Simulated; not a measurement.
Breaking the O1–O2 bond in H2O2 (SMILES OO) (multiplicity 1 held, fragments rigid). Energies count from the point at 1.450 Å.
Geometry at that point (charge 0, multiplicity 1):
```xyz
4

O     -0.6156    -0.0579     0.3832
O      0.6156    -0.0543    -0.3836
H     -1.1925     0.4490    -0.2061
H      1.1921     0.4484     0.2096
```

Unrestricted levels (U-) break spin symmetry where that is lower. Active spaces are followed from a long bond inwards. Curves can end on different states.

Frozen-core correlation.

Run with Gaussian orbitals. Each number belongs to the level named beside it.

Problem. What is the computed energy at R = 4.641 Å (U-MP2/cc-pVDZ)?

Solution. 53.0 kcal/mol

Problem. Estimate the energy at R = 4.641 Å that U-CCSD(T)/cc-pVDZ returns for this input.

Solution. 47.0 kcal/mol

Problem. What energy at R = 4.641 Å does FIC-MRCISD+Q on CASSCF(6,4)/cc-pVDZ give?

Solution. 45.8 kcal/mol

Doubts at one or more of the structures used: a spin-contaminated determinant (U-MP2/cc-pVDZ, U-CCSD(T)/cc-pVDZ); active orbitals that take no part (FIC-MRCISD+Q on CASSCF(6,4)/cc-pVDZ).
